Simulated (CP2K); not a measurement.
# Two attempts at C4H5F (SMILES C=CC(=C)F)

Aim: energy and forces of C4H5F at MNDOD.

The calculation is run with CP2K 2026.2.

4 further runs of the same task are left out: 4 set aside as unsound or not needed.

**1. Starting point**

The species is C4H5F (10 atoms), meant as a singlet with charge 0. SMILES: `C=CC(=C)F`. The coordinates come from a GFN2-xTB relaxation. This is one conformer, not always the lowest.

Bond lengths: C1–C2 1.328 Å, C2–C3 1.450 Å, C3–C4 1.328 Å, C3–F5 1.355 Å, C1–H6 1.076 Å, C1–H7 1.077 Å, C2–H8 1.080 Å, C4–H9 1.075 Å, C4–H10 1.073 Å. Some angles: C1–C2–C3 123.9°, C2–C3–C4 126.4°, C2–C3–F5 114.9°, C4–C3–F5 118.7°, C1–C2–H8 121.4°, C3–C2–H8 114.6°, C2–C1–H6 121.7°, C2–C1–H7 121.4°, C3–C4–H9 121.4°, C3–C4–H10 120.8°.

**2. The input as first written**

File calc.inp:

```
&FORCE_EVAL
  METHOD QS
  &DFT
    CHARGE 0
    MULTIPLICITY 1
    &QS
      METHOD MNDOD
      EPS_DEFAULT 1.0E-10
      &SE
        &COULOMB
          CUTOFF [angstrom] 50
          RC_RANGE [angstrom] 0
        &END
        &EXCHANGE
          CUTOFF [angstrom] 50
          RC_RANGE [angstrom] 0
        &END
      &END
    &END
    &POISSON
      PERIODIC NONE
      POISSON_SOLVER ANALYTIC
    &END
    &SCF
      SCF_GUESS ATOMIC
      EPS_SCF 1.0E-07
      MAX_SCF 150
      ADDED_MOS 2
      &DIAGONALIZATION
        ALGORITHM STANDARD
      &END
      &MIXING
        METHOD DIRECT_P_MIXING
        ALPHA 0.4
      &END
    &PRINT
      &MOMENTS
        PERIODIC F
        REFERENCE COM
        MAX_MOMENT 1
      &END
      &MO ON
        ENERGIES T
        OCCUPATION_NUMBERS T
        NDIGITS 6
        &EACH
          QS_SCF 0
        &END
        ADD_LAST NUMERIC
      &END
      &HIRSHFELD OFF
      &END
    &END
  &END
  &SUBSYS
    &CELL
      ABC [angstrom] 16.8 14.3 15.9
      PERIODIC NONE
    &END
    &COORD
      SCALED T
      C    0.41366994   0.45462692   0.44152893
      C    0.46137292   0.47535000   0.50547736
      C    0.53710863   0.52295769   0.49642013
      C    0.58703363   0.54518846   0.55803333
      F    0.55680982   0.54587238   0.41641132
      H    0.35783839   0.41929685   0.45081887
      H    0.42916280   0.47265000   0.37780126
      H    0.44584435   0.45740524   0.56941509
      H    0.64216161   0.58070315   0.54550503
      H    0.57329911   0.52832343   0.62219874
    &END
  &END
  &PRINT
    &FORCES ON
    &END
  &END
&END

&GLOBAL
  PROJECT_NAME calc
  RUN_TYPE ENERGY_FORCE
  PRINT_LEVEL MEDIUM
&END
```

On the command line:

```bash
$ OMP_NUM_THREADS=1 cp2k.psmp -i calc.inp -o calc.out
```

What it wrote:

```text
Possible matches for unknown subsection

 MOMENTS

   subsection MOMENTS in section %__ROOT__%FORCE_EVAL%DFT%ENERGY_CORRECTION%PRINT score:  110
   subsection MOMENTS in section %__ROOT__%FORCE_EVAL%DFT%REAL_TIME_PROPAGATION%PRINT score:  110
   subsection MOMENTS in section %__ROOT__%FORCE_EVAL%DFT%PRINT score:  110
   subsection MOMENTS_FT in section %__ROOT__%FORCE_EVAL%DFT%REAL_TIME_PROPAGATION%PRINT score:  107
   enum SILENT in section %__ROOT__%GLOBAL%PRINT for keyword _SECTION_PARAMETERS_ score:  106

 *******************************************************************************
 *   ___                                                                       *
 *  /   \                                                                      *
 * [ABORT]                                                                     *
 *  \___/               unknown subsection MOMENTS of section PRINT            *
 *    |                                                                        *
 *  O/|                                                                        *
 * /| |                                                                        *
 * / \                                               input/input_parsing.F:192 *
 *******************************************************************************

 ===== Routine Calling Stack =====

            6 section_vals_parse
            5 section_vals_parse
            4 section_vals_parse
            3 section_vals_parse
            2 section_vals_parse
            1 read_input
```

Run time: 1.2 s. Hardware: 1 thread of Intel Xeon Platinum 8375C at 2.90GHz (Ice Lake), shared host; peak memory 0.16 GiB.

**3. Reading the log**

The input was rejected.

The telling line is `\___/               unknown subsection MOMENTS of section PRINT`. Cause: a section of the input isn't closed.

**4. Try two**

File gas.inp:

```
&GLOBAL
   PROJECT gas
   RUN_TYPE ENERGY_FORCE
   PRINT_LEVEL MEDIUM
&END
&FORCE_EVAL
   METHOD Quickstep
   &DFT
      &QS
         METHOD MNDOD
         EPS_DEFAULT 1.0E-10
         &SE
            &COULOMB
               CUTOFF [angstrom] 50
               RC_RANGE [angstrom] 0
            &END
            &EXCHANGE
               CUTOFF [angstrom] 50
               RC_RANGE [angstrom] 0
            &END
         &END
      &END
      &POISSON
         PERIODIC NONE
         POISSON_SOLVER ANALYTIC
      &END
      &SCF
         SCF_GUESS ATOMIC
         EPS_SCF 1.0E-07
         MAX_SCF 150
         ADDED_MOS 2
         &DIAGONALIZATION
            ALGORITHM STANDARD
         &END
         &MIXING
            METHOD DIRECT_P_MIXING
            ALPHA 0.4
         &END
      &END
      &PRINT
         &MOMENTS
            PERIODIC F
            REFERENCE COM
            MAX_MOMENT 1
         &END
         &MO ON
            ENERGIES T
            OCCUPATION_NUMBERS T
            NDIGITS 6
            &EACH
               QS_SCF 0
            &END
            ADD_LAST NUMERIC
         &END
         &HIRSHFELD OFF
         &END
      &END
   &END
   &SUBSYS
      &CELL
         ABC 16.8 14.3 15.9
         PERIODIC NONE
      &END
      &COORD
         SCALED T
         C    0.41366994   0.45462692   0.44152893
         C    0.46137292   0.47535000   0.50547736
         C    0.53710863   0.52295769   0.49642013
         C    0.58703363   0.54518846   0.55803333
         F    0.55680982   0.54587238   0.41641132
         H    0.35783839   0.41929685   0.45081887
         H    0.42916280   0.47265000   0.37780126
         H    0.44584435   0.45740524   0.56941509
         H    0.64216161   0.58070315   0.54550503
         H    0.57329911   0.52832343   0.62219874
      &END
   &END
   &PRINT
      &FORCES ON
      &END
   &END
&END
```

On the command line:

```bash
$ OMP_NUM_THREADS=1 cp2k.psmp gas.inp > gas.out
```

What it wrote:

```text
CP2K| version string:                                       CP2K version 2026.2
[...]
 GLOBAL| Method name                                                        CP2K
[...]
 GLOBAL| Run type                                                   ENERGY_FORCE
[...]
                             - Atoms:                                         10
[...]
                             - Spherical basis functions:                     25
[...]
 Number of electrons:                                                         28
[...]
     1 P_Mix/Diag. 0.40E+00    0.0     0.75777797       -31.0846018770 -3.11E+01
[...]
    16 DIIS/Diag.  0.50E-07    0.0     0.00000009       -38.9722174346 -5.19E-13
  *** SCF run converged in    16 steps ***
  Core-core repulsion energy [eV]:                           2035.00252837618405
  Core Hamiltonian energy [eV]:                             -1700.06790252374822
  Two-electron integral energy [eV]:                        -2790.84518841400495
  Electronic energy [eV]:                                   -3095.49049673075069
  Total energy [eV]:                                        -1060.48796835456687
  Atomic reference energy [eV]:                              1059.97547950989656
  Heat of formation [kcal/mol]:                               -11.81827445219630
[...]
 SE_DIPOLE| Moment [Debye]          0.81321582       0.59721187      -1.44058869
 SE_DIPOLE| Derivative [a.u.]       0.00000000       0.00000000       0.00000000
 ENERGY| Total FORCE_EVAL ( QS ) energy [hartree]            -38.972217434618017
 FORCES| Atomic forces [hartree/bohr]
 FORCES|   Atom     x               y               z               |f|
 FORCES|      1 -1.11516479E-02 -4.86560377E-03 -6.42026730E-03   1.37569322E-02
 FORCES|      2 -5.90440188E-03 -4.43353536E-03  1.16553446E-02   1.37972916E-02
 FORCES|      3  5.14841138E-03  9.71671887E-03 -5.81596606E-02   5.91900912E-02
 FORCES|      4  1.73614407E-02  6.82813416E-03  2.09136555E-02   2.80254175E-02
 FORCES|      5  9.46710119E-04 -1.83967364E-03  1.86442817E-02   1.87587286E-02
 FORCES|      6 -1.02992130E-02 -5.19772146E-03 -2.03505006E-03   1.17145860E-02
 FORCES|      7 -5.90049782E-03 -1.61194899E-03 -1.29433023E-02   1.43158419E-02
 FORCES|      8 -4.80188031E-03 -3.78667448E-03  1.03457923E-02   1.20180022E-02
 FORCES|      9  1.19280677E-02  5.55393568E-03  4.74147082E-03   1.39859410E-02
 FORCES|     10  2.67301102E-03 -3.63631005E-04  1.32577354E-02   1.35294037E-02
 FORCES| Sum    -3.33066907E-16 -9.80118764E-16  1.16573418E-15
 FORCES| Total atomic force                                       1.55900690E-15
[...]
```

Wall time 1.3 s (1 thread of Intel Xeon Platinum 8375C at 2.90GHz (Ice Lake), shared host); peak memory 0.19 GiB.

**5. Outcome**

At MNDOD:

```
                                 quantity           value
                             total energy    -38.97222 Eh
                            dipole moment          1.76 D
                              HOMO energy        -9.53 eV
                              LUMO energy         0.01 eV
                            HOMO–LUMO gap         9.55 eV
heat of formation at this unrelaxed shape  -11.8 kcal/mol
                 largest force on an atom      3.044 eV/Å
```

In words: The largest force is 3.04 eV/Å: the shape isn't a stationary point for this species at this level.
